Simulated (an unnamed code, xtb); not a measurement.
## Loss of C2H6: C4H6F2 → C2F2 + C2H6

Species: C4H6F2 `C/C=C(\F)CF`, singlet; C2F2 `FC#CF`, singlet; C2H6 (ethane) `CC`, singlet. 

Shapes, held fixed at every level: PBE0-D4/def2-TZVP. Flexible molecules stand in one conformer, not always the lowest. Programs: unnamed code, xtb 6.7.1. The zero-point and thermal change to 298 K, harmonic and unscaled (PBE0-D4/def2-TZVP), is -9.2 kJ/mol.

Task: Estimate ΔH(298 K) of this reaction.

Result: The highest level, CCSD(T)/CBS estimate, gives ΔH(298 K) = +310.2 kJ/mol; the levels span +220.5 to +336.4. GFN2-xTB strays far from the other rows. The column of differences is taken from that level and isn't an error. No measured value is set beside it here. The CBS estimate extrapolates MP2 from def2-TZVPP and def2-QZVPP and adds CCSD(T) − MP2 in the triple-zeta set, cores frozen.

```json
{"level": "GFN2-xTB", "kind": "semi-empirical", "ΔH(298 K) (kJ/mol)": "+220.5", "less CCSD(T)/CBS estimate": "-89.7"}
{"level": "SPW92/def2-TZVPP", "kind": "LDA", "ΔH(298 K) (kJ/mol)": "+336.4", "less CCSD(T)/CBS estimate": "+26.2"}
{"level": "PBE-D4/def2-TZVPP", "kind": "GGA", "ΔH(298 K) (kJ/mol)": "+305.7", "less CCSD(T)/CBS estimate": "-4.5"}
{"level": "r2SCAN0-D4/def2-TZVPP", "kind": "global hybrid", "ΔH(298 K) (kJ/mol)": "+327.8", "less CCSD(T)/CBS estimate": "+17.6"}
{"level": "wB97M-V/def2-TZVPP", "kind": "range-separated hybrid", "ΔH(298 K) (kJ/mol)": "+311.0", "less CCSD(T)/CBS estimate": "+0.8"}
{"level": "MP2/def2-SVP", "kind": "perturbation theory", "ΔH(298 K) (kJ/mol)": "+294.9", "less CCSD(T)/CBS estimate": "-15.3"}
{"level": "MP2/def2-TZVPP", "kind": "perturbation theory", "ΔH(298 K) (kJ/mol)": "+304.8", "less CCSD(T)/CBS estimate": "-5.4"}
{"level": "CCSD/def2-TZVPP", "kind": "coupled cluster or CI", "ΔH(298 K) (kJ/mol)": "+306.6", "less CCSD(T)/CBS estimate": "-3.6"}
{"level": "CCSD(T)/CBS estimate", "kind": "coupled cluster or CI", "ΔH(298 K) (kJ/mol)": "+310.2", "less CCSD(T)/CBS estimate": "0.0"}
```

Cost: PBE0-D4/def2-TZVP vibrational analysis in the unnamed code (3 runs), 19 s to 4.8 min each on 2 to 4 threads. Some hosts were shared, so the times are rough. The unnamed code was a development build.
